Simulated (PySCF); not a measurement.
# MgH (SMILES [MgH]) at UPBE/ccECP-cc-pVTZ (core potential)

Aim: the energy change on altering one bond length of MgH at UPBE/ccECP-cc-pVTZ (core potential), from 2 runs. The job is set up through a Python script.

Program for the calculation: PySCF 2.14.0.

6 further runs of the same task are left out: 6 set aside as unsound or not needed.

### Step 1. The molecule

MgH has 2 atoms, charge 0, and is taken as a doublet. As SMILES, `[MgH]`. The coordinates come from a PBE0-D4/def2-TZVP relaxation.

Bond lengths: Mg1–H2 1.743 Å.

### Step 2. The energy at UPBE/ccECP-cc-pVTZ (core potential)

job.py

```python
from pyscf import gto, dft

mol = gto.Mole()
mol.atom = '''
Mg    -1.403443     0.460772    -0.728905
H      1.403443    -0.460772     0.728905
'''
mol.spin = 1
mol.verbose = 3
mol.unit = 'bohr'
mol.ecp = 'ccecp'
mol.max_memory = 1860
mol.basis = 'ccecp-cc-pvtz'
mol.build()

myscf = dft.UKS(mol, xc='pbe')
myscf.grids.level = 5
myscf.conv_tol = 1e-10
myscf.kernel()
if not myscf.converged:
    myscf = myscf.newton().run(myscf.mo_coeff, myscf.mo_occ)

e_final = myscf.e_tot
print('E(%s) = %.9f' % ('PBE', e_final))
```

Run with:

```sh
$ OMP_NUM_THREADS=1 python job.py
```

What it wrote:

```text
converged SCF energy = -1.37616688451854  <S^2> = 0.75316107  2S+1 = 2.0031586
E(PBE) = -1.376166885
```

It took 2.6 s on 1 thread of Arm Neoverse V1, shared host; peak memory 0.24 GiB.

### Step 3. The distorted shape

job.py

```python
from pyscf import gto, dft

mol = gto.M(
    atom='Mg -3.416284 1.121619 -1.774313; H 0.742670 -0.243830 0.385720',
    verbose=4,
    max_memory=1860,
    ecp={'Mg': 'ccecp', 'H': 'ccecp'},
    spin=1,
    basis='ccecp-cc-pvtz',
)

myscf = dft.UKS(mol)
myscf.xc = 'pbe'
myscf.conv_tol = 1e-10
myscf.grids.level = 5
myscf.kernel()
if not myscf.converged:
    myscf = myscf.newton().run(myscf.mo_coeff, myscf.mo_occ)

energy = myscf.e_tot
print('E(%s) = %.9f' % ('PBE', energy))
```

Run with:

```sh
$ OMP_NUM_THREADS=1 python job.py
```

What it wrote:

```text
PySCF version 2.14.0

[INPUT] num. atoms = 2
[INPUT] num. electrons = 3
[INPUT] charge = 0
[INPUT] spin (= nelec alpha-beta = 2S) = 1
[INPUT] symmetry False subgroup None
[INPUT] Mole.unit = angstrom
[INPUT] Symbol           X                Y                Z      unit          X                Y                Z       unit  Magmom
[INPUT]  1 Mg    -3.416284000000   1.121619000000  -1.774313000000 AA   -6.455841123734   2.119552726109  -3.352965629255 Bohr   0.0
[INPUT]  2 H      0.742670000000  -0.243830000000   0.385720000000 AA    1.403442900931  -0.460771920953   0.728905160767 Bohr   0.0

nuclear repulsion = 0.216818137096026
number of shells = 15
number of NR pGTOs = 86
number of NR cGTOs = 43
basis = ccecp-cc-pvtz
ecp = {'Mg': 'ccecp', 'H': 'ccecp'}

[... 98 lines left out ...]
converged SCF energy = -1.32336629156333  <S^2> = 0.75001404  2S+1 = 2.000014
E(PBE) = -1.323366292
```

Run time: 3.6 s. Hardware: 1 thread of Arm Neoverse V1, shared host; peak memory 0.24 GiB.

### Step 4. Summary of results

Level: UPBE/ccECP-cc-pVTZ (core potential).

```
                                                          quantity        value
                                         first shape: total energy  -1.37617 Eh
                                        first shape: dipole moment       1.29 D
                   first shape: HOMO energy (highest over α and β)     -4.14 eV
                    first shape: LUMO energy (lowest over α and β)     -2.45 eV
                                                 first shape: ⟨S²⟩        0.753
                                     distorted shape: total energy  -1.32337 Eh
                                    distorted shape: dipole moment       0.01 D
               distorted shape: HOMO energy (highest over α and β)     -4.69 eV
                distorted shape: LUMO energy (lowest over α and β)     -1.36 eV
                                             distorted shape: ⟨S²⟩        0.750
energy change with the Mg1–H2 bond stretched from 1.743 to 4.881 Å     1.437 eV
```

What this shows: With the Mg1–H2 bond stretched from 1.743 to 4.881 Å the energy rises by 1.44 eV (33 kcal/mol). The first shape isn't relaxed at this level, so the change isn't measured from a minimum.
